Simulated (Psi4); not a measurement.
**BH2F (SMILES BF): B3LYP/6-31+G(d,p) (spherical functions, sweep point 5)**

Aim: the vertical electron affinity of BH2F at B3LYP/6-31+G** (spherical functions, sweep point 5), from 2 runs. 

The calculation is run with Psi4 1.11.

**1. The system as given**

The species is BH2F (4 atoms), meant as a singlet with charge 0. SMILES: `BF`. Geometry: relaxed at PBE0-D4/def2-TZVP.

Bond lengths: B1–F2 1.317 Å, B1–H3 1.197 Å, B1–H4 1.198 Å. Angles: F2–B1–H3 117.8°, F2–B1–H4 117.8°, H3–B1–H4 124.4°.

**2. The energy at B3LYP/6-31+G(d,p) (spherical functions, sweep point 5)**

calc.dat

```
memory 1600 MB

molecule molecule1 {
  0 1
  B     -0.05158952    -0.00755890    -0.05820356
  F      2.00537736    -0.56068174     1.22813301
  H     -1.91334770    -1.22662123     0.35186700
  H      0.06462863     1.68110036    -1.56015789
  units bohr
  symmetry c1
}

set globals {
  puream               true
  scf_type             pk
  dft_radial_points    99
  dft_spherical_points 590
}

e_tot, wfn = energy('b3lyp/6-31+G**', return_wfn=True)
```

Started as:

```console
$ psi4 calc.dat calc.out -n 1
```

calc.out:

```text
[...]
  Running in c1 symmetry.
[...]
  Nuclear repulsion =   27.175758523276198
[...]
  Multiplicity = 1
[...]
  Nalpha       = 8
  Nbeta        = 8
[...]
    Number of basis functions: 46
[...]
   @RKS iter   1:  -125.87969585816411   -4.94570e-01   7.97159e-03 ADIIS/DIIS
[...]
   @RKS iter   7:  -125.93736168210221   -1.68791e-09   1.27727e-07 DIIS
[...]
    Orbital Energies [Eh]
    ---------------------
    Doubly Occupied:
       1A    -24.727855     2A     -6.820109     3A     -1.234681
       4A     -0.575756     5A     -0.489967     6A     -0.474712
       7A     -0.457604     8A     -0.336195
[...]
  @RKS Final Energy:  -125.93736168210221
   => Energetics <=
    Nuclear Repulsion Energy =             27.1757585232761976
    One-Electron Energy =                -227.1243787708511945
    Two-Electron Energy =                  86.3547436111378914
    DFT Exchange-Correlation Energy =     -12.3434850456650960
    Empirical Dispersion Energy =           0.0000000000000000
    VV10 Nonlocal Energy =                  0.0000000000000000
    Total Energy =                       -125.9373616821022068
[...]
 Multipole Moments:
 ------------------------------------------------------------------------------------
     Multipole            Electronic (a.u.)      Nuclear  (a.u.)        Total (a.u.)
 ------------------------------------------------------------------------------------
 L = 1.  Multiply by 2.5417464519 to convert [e a0] to [Debye]
 Dipole X            :          1.6150093           -1.8791707           -0.2641614
 Dipole Y            :         -0.4344537            0.5054210            0.0709674
 Dipole Z            :          1.0101819           -1.1752995           -0.1651176
 Magnitude           :                                                    0.3195018
[...]
```

It took 6.9 s on 1 thread of AMD EPYC 7R43 (Zen 3), shared host; peak memory 0.5 GiB.

**3. The doublet anion, same level**

calc.inp

```
memory 1600 MB

molecule system {
  -1 2
  B     -0.05158952    -0.00755890    -0.05820356
  F      2.00537736    -0.56068174     1.22813301
  H     -1.91334770    -1.22662123     0.35186700
  H      0.06462863     1.68110036    -1.56015789
  units bohr
  symmetry c1
}

set basis 6-31+G**
set reference uks
set puream true
set scf_type pk
set dft_radial_points 99
set dft_spherical_points 590
set maxiter 150

e, wfn = energy("b3lyp", return_wfn=True)
print_variables()
```

Started as:

```console
$ psi4 -n 1 calc.inp calc.out
```

calc.out:

```text
[...]
  Running in c1 symmetry.
[...]
  Nuclear repulsion =   27.175758523276198
[...]
  Multiplicity = 2
[...]
  Nalpha       = 9
  Nbeta        = 8
[...]
    Number of basis functions: 46
[...]
   @UKS iter   1:  -125.69344301260574   -3.08317e-01   1.23769e-02 DIIS/ADIIS
[...]
   @UKS iter   9:  -125.91777689267482   -4.58078e-09   1.71486e-07 DIIS
[...]
   @S^2 Observed:                7.510723234E-01
[...]
    Orbital Energies [Eh]
    ---------------------
    Alpha Occupied:
       1A    -24.498623     2A     -6.570833     3A     -1.012235
       4A     -0.356189     5A     -0.269584     6A     -0.259665
       7A     -0.233183     8A     -0.113237     9A      0.084936
    Alpha Virtual:
      10A      0.151561    11A      0.163552    12A      0.170416
      13A      0.203276    14A      0.356349    15A      0.395852
      16A      0.401349    17A      0.417979    18A      0.425521
      19A      0.471855    20A      0.520126    21A      0.699539
      22A      0.726726    23A      0.758572    24A      1.051404
      25A      1.103482    26A      1.137113    27A      1.347270
[...]
  @UKS Final Energy:  -125.91777689267482
   => Energetics <=
    Nuclear Repulsion Energy =             27.1757585232761976
    One-Electron Energy =                -230.7214827841469287
    Two-Electron Energy =                  90.1099026197522619
    DFT Exchange-Correlation Energy =     -12.4819552515563430
    Empirical Dispersion Energy =           0.0000000000000000
    VV10 Nonlocal Energy =                  0.0000000000000000
    Total Energy =                       -125.9177768926748229
[...]
 Multipole Moments:
 ------------------------------------------------------------------------------------
     Multipole            Electronic (a.u.)      Nuclear  (a.u.)        Total (a.u.)
 ------------------------------------------------------------------------------------
 L = 1.  Multiply by 2.5417464519 to convert [e a0] to [Debye]
 Dipole X            :          3.0032981           -1.8791707            1.1241274
 Dipole Y            :         -0.8078215            0.5054210           -0.3024005
 Dipole Z            :          1.8783228           -1.1752995            0.7030233
 Magnitude           :                                                    1.3599081
[...]
```

Wall time 11 s (1 thread of AMD EPYC 7R43 (Zen 3), shared host); peak memory 0.5 GiB.

**4. Summary of results**

At B3LYP/6-31+G** (spherical functions, sweep point 5):

```
                                         quantity          value
                       singlet BH2F: total energy  -125.93736 Eh
                      singlet BH2F: dipole moment         0.81 D
                        singlet BH2F: HOMO energy       -9.15 eV
                        singlet BH2F: LUMO energy       -1.48 eV
                      singlet BH2F: HOMO–LUMO gap        7.67 eV
                      doublet anion: total energy  -125.91778 Eh
doublet anion: HOMO energy (highest over α and β)        2.31 eV
 doublet anion: LUMO energy (lowest over α and β)        3.98 eV
                              doublet anion: ⟨S²⟩          0.751
vertical electron affinity (to the doublet anion)      -0.533 eV
```

What this shows: The anion lies 0.53 eV (12.3 kcal/mol) above the neutral: the electron isn't bound at this level, and such a value depends on the basis. The HOMO (doublet anion) lies at positive energy, 2.31 eV; only total energies tell whether the electron is bound.
